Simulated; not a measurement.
# AlO (SMILES [O]=[Al]) at 6 levels

We compute a comparison of 6 runs (U-revPBE/3-21G, U-wB97M-V/3-21G, U-wB97X/3-21G, UB2PLYP/3-21G, USVWN5/6-31G, RPA@PBE/3-21G) of AlO. 

The calculation is run with an electronic-structure code.

74 further runs of the same task are left out: 3 that didn't finish, 71 set aside as unsound or not needed.

### Step 1. Starting point

The species is AlO (2 atoms), meant as a doublet with charge 0. SMILES: `[O]=[Al]`. The Al2–O1 distance was set to 3.925 Å, away from the relaxed value.

### Step 2. The energy at U-revPBE/3-21G (run 1)

Input file molecule.yaml:

```yaml
crystal:
  periodic: [false, false, false]
  atoms:
    - {symbol: O, position_ang: [0.000000, 0.000000, -2.355050]}
    - {symbol: Al, position_ang: [0.000000, 0.000000, 1.570050]}
basis:
  gaussian: {orbitals: 3-21G.json}
magnetization: {spin_polarized: true, initial_magnetization: 1}
hamiltonian: {xc: {name: revPBE}}
accuracy: high
```

The basis set 3-21G is read from a file made from the Basis Set Exchange's data (not shown).

Command:

```
dft run molecule.yaml --threads 1 --pin off --max-ram 2610MiB --events-out events.jsonl --progress --plain --runs-dir runs
```

What it wrote:

```text
Warning: RAYON_NUM_THREADS=1 ignored (pool sized by the plan → 1); use --threads N
Functional definition: revPBE
  name "revPBE"
  parameter kappa = 1.245
  parameter beta = 0.06672455060314922
  exchange = pbe_x(kappa = kappa, mu = beta*pi^2/3)
  correlation = pbe_c(beta = beta)
376 factors; integrals over basis functions are off by at most 6.1e-9 eV
mean field evaluation 1: about -8565.0423 eV, gradient 5.9e1 eV
mean field evaluation 2: about -8135.4998 eV, gradient 6.3e1 eV
mean field evaluation 4: about -8498.0005 eV, gradient 1.4e2 eV
mean field evaluation 8: about -8587.3850 eV, gradient 3.6e0 eV
mean field evaluation 16: about -8588.3917 eV, gradient 1.3e0 eV
mean field evaluation 32: about -8588.5325 eV, gradient 1.7e-8 eV
mean field evaluation 64: about -8588.2292 eV, gradient 2.3e-1 eV
mean field evaluation 96: about -8588.5262 eV, gradient 2.1e-1 eV
mean field evaluation 128: about -8588.5325 eV, gradient 8.7e-3 eV
mean field evaluation 160: about -8588.5325 eV, gradient 6.1e-9 eV
mean field evaluation 192: about -8588.1066 eV, gradient 1.2e0 eV
mean field evaluation 224: about -8588.1069 eV, gradient 2.9e-1 eV
mean field evaluation 256: about -8588.4824 eV, gradient 1.6e-1 eV
mean field evaluation 288: about -8587.9160 eV, gradient 7.4e0 eV
mean field evaluation 320: about -8577.2816 eV, gradient 2.5e1 eV
mean field -8588.53245589 eV, -315.6227462374 hartree, gradient 1.0e-8 eV, S^2 1.383231; 17 other end points of the search recorded, 0 dependent functions left out
reference -8588.53245902 eV, -315.6227463525 hartree; 11, 10 occupied and 11, 12 virtual orbitals, 376 factors
Total energy: -8588.53245902 eV, -315.6227463525 hartree
```

Run time: 4.8 s. Hardware: 1 thread of AMD EPYC 9R45 (Zen 5), shared host.

### Step 3. A single-point energy at U-wB97M-V/3-21G (run 2)

molecule.yaml, as its differences from that of step 2:

```diff
@@ -7,4 +7,5 @@
   gaussian: {orbitals: 3-21G.json}
+total_charge: 0
 magnetization: {spin_polarized: true, initial_magnetization: 1}
-hamiltonian: {xc: {name: revPBE}}
+hamiltonian: {xc: {name: wB97M-V}}
 accuracy: high
```

The basis set 3-21G is read from a file made from the Basis Set Exchange's data (not shown).

Command:

```
dft run molecule.yaml --threads 1 --pin off --max-ram 2610MiB --events-out events.jsonl --progress --plain --runs-dir runs
```

What it wrote:

```text
Warning: RAYON_NUM_THREADS=1 ignored (pool sized by the plan → 1); use --threads N
Functional definition: wB97M-V
  name "wB97M-V"
  parameter omega = 0.3/bohr
  parameter cx = 0.15
  parameter cx01 = 1.007
  parameter cx10 = 0.259
  parameter css00 = 0.443
  parameter css04 = -1.437
  parameter css10 = -4.535
  parameter css20 = -3.390
  parameter css43 = 4.278
  parameter cos00 = 1.000
  parameter cos10 = 1.358
  parameter cos20 = 2.924
  parameter cos21 = -8.812
  parameter cos60 = -1.390
  parameter cos61 = 9.142
  parameter b = 6.0
  parameter c = 0.01
  gx(w, u) = 1 - cx + cx01*u + cx10*w
  gss(w, u) = css00 + css04*u^4 + css10*w + css20*w^2 + css43*w^4*u^3
  gos(w, u) = cos00 + cos10*w + (cos20 + cos21*u)*w^2 + (cos60 + cos61*u)*w^6
  exchange = spin_sum(e_x_unif_sr(omega)*gx(b97_w, b97_u_x)) + cx*exact_x_sr(omega) + exact_x_lr(omega)
  correlation = spin_sum(e_c_pw_mod_same_spin*gss(b97_w, b97_u_same))
      + integral(e_c_pw_mod_opposite_spin*gos(b97_w_opposite, b97_u_opposite)) + vv10(b, c)
376 factors; integrals over basis functions are off by at most 6.1e-9 eV
150 factors; integrals over basis functions are off by at most 1.6e-9 eV
mean field evaluation 1: about -8583.7279 eV, gradient 2.7e1 eV
mean field evaluation 2: about -8403.7844 eV, gradient 7.7e1 eV
mean field evaluation 4: about -8585.2763 eV, gradient 1.8e1 eV
mean field evaluation 8: about -8588.3024 eV, gradient 4.5e0 eV
mean field evaluation 16: about -8589.6744 eV, gradient 4.0e-4 eV
mean field evaluation 32: about -8588.3798 eV, gradient 3.2e0 eV
mean field -8589.67435084 eV, -315.6647101029 hartree, gradient 7.5e-8 eV, S^2 1.614731; 4 other end points of the search recorded, 0 dependent functions left out
reference -8589.67435358 eV, -315.6647102035 hartree; 11, 10 occupied and 11, 12 virtual orbitals, 376 factors
Total energy: -8589.67435358 eV, -315.6647102035 hartree
```

Run time: 8.7 s. Hardware: 1 thread of AMD EPYC 9R45 (Zen 5), shared host; peak memory 0.38 GiB.

Runs 3 to 5 aren't shown in full; the table further down has their settings and results.

### Step 4. The energy at RPA@PBE/3-21G (run 6)

Input file run.yaml:

```yaml
crystal:
  periodic: [false, false, false]
  atoms:
    - {symbol: O, position_ang: [0.000000, 0.000000, -2.355050]}
    - {symbol: Al, position_ang: [0.000000, 0.000000, 1.570050]}
basis:
  gaussian:
    orbitals: 3-21G.json
magnetization:
  spin_polarized: true
  initial_magnetization: 1
hamiltonian:
  xc: {name: PBE}
correlation:
  method: rpa
  frozen_orbitals: {Al: 5, O: 1}
accuracy: high
```

The basis set 3-21G is read from a file made from the Basis Set Exchange's data (not shown).

Command:

```
dft run run.yaml --threads 1 --pin off --max-ram 2610MiB --events-out events.jsonl --progress --plain --runs-dir runs
```

What it wrote:

```text
Warning: RAYON_NUM_THREADS=1 ignored (pool sized by the plan → 1); use --threads N
Functional definition: PBE
  name "PBE"
  parameter kappa = 0.804
  parameter beta = 0.06672455060314922
  exchange = pbe_x(kappa = kappa, mu = beta*pi^2/3)
  correlation = pbe_c(beta = beta)
376 factors; integrals over basis functions are off by at most 6.1e-9 eV
mean field evaluation 1: about -8562.1285 eV, gradient 5.8e1 eV
mean field evaluation 2: about -8562.1248 eV, gradient 5.8e1 eV
mean field evaluation 4: about -8482.5517 eV, gradient 1.5e2 eV
mean field evaluation 8: about -8583.0105 eV, gradient 6.9e0 eV
mean field evaluation 16: about -8584.3579 eV, gradient 5.0e0 eV
mean field evaluation 32: about -8298.6951 eV, gradient 1.2e2 eV
mean field evaluation 64: about -8584.2169 eV, gradient 4.7e-1 eV
mean field evaluation 96: about -8584.5525 eV, gradient 1.6e-8 eV
mean field evaluation 128: about -8584.5465 eV, gradient 2.4e-1 eV
mean field evaluation 160: about -8584.3513 eV, gradient 2.2e-1 eV
mean field evaluation 192: about -8584.5525 eV, gradient 1.5e-8 eV
mean field evaluation 224: about -8584.2450 eV, gradient 4.8e-1 eV
mean field evaluation 256: about -8584.1818 eV, gradient 1.0e0 eV
mean field evaluation 288: about -8584.5516 eV, gradient 3.4e-1 eV
mean field evaluation 320: about -8584.3845 eV, gradient 7.8e-1 eV
mean field -8584.55250305 eV, -315.4764856684 hartree, gradient 3.9e-8 eV, S^2 1.368625; 13 other end points of the search recorded, 0 dependent functions left out
6 core orbitals not correlated: weight in the atoms' cores, before any rotation towards them, 1.000 or more for the frozen orbitals, at most 0.000 for the correlated occupied ones
reference -8566.66872449 eV, -314.8192689284 hartree; 5, 4 occupied and 11, 12 virtual orbitals, 376 factors
Total energy: -8574.89257436 eV, -315.1214898368 hartree
```

It took 5.1 s on 1 thread of AMD EPYC 9R45 (Zen 5), shared host; peak memory 0.14 GiB.

### Step 5. Overview of the runs

| run | level | frozen core orbitals | energy (Eh) | ⟨S²⟩ | wall time |
| --- | --- | --- | --- | --- | --- |
| 1 | U-revPBE/3-21G | – | -315.622746 | 1.383 | 4.8 s |
| 2 | U-wB97M-V/3-21G | – | -315.664710 | 1.615 | 8.7 s |
| 3 | U-wB97X/3-21G | – | -315.662096 | 1.656 | 7.5 s |
| 4 | UB2PLYP/3-21G | 6 | -315.506335 | 1.681 | 1.6 s |
| 5 | USVWN5/6-31G | – | -315.814010 | 1.266 | 1.8 s |
| 6 | RPA@PBE/3-21G | 6 | -315.121490 | 1.369 | 5.1 s |

### Step 6. Results

| quantity | value |
| --- | --- |
| run 6: total energy | -315.12149 Eh |
| run 6: RPA correlation energy (valence) | -302.2 mEh |
| run 6: ⟨S²⟩ of the reference determinant | 1.369 |

In words: Totals of different functionals can't be ranked against each other. Spin contamination of the reference: run 4 ⟨S²⟩ = 1.68, run 3 ⟨S²⟩ = 1.66, run 2 ⟨S²⟩ = 1.61, run 1 ⟨S²⟩ = 1.38, run 6 ⟨S²⟩ = 1.37, run 5 ⟨S²⟩ = 1.27. Where it is this large, the reference is a mixture of spin states, and values that rest on it are in doubt. All runs together took 30 s, the longest 8.7 s.
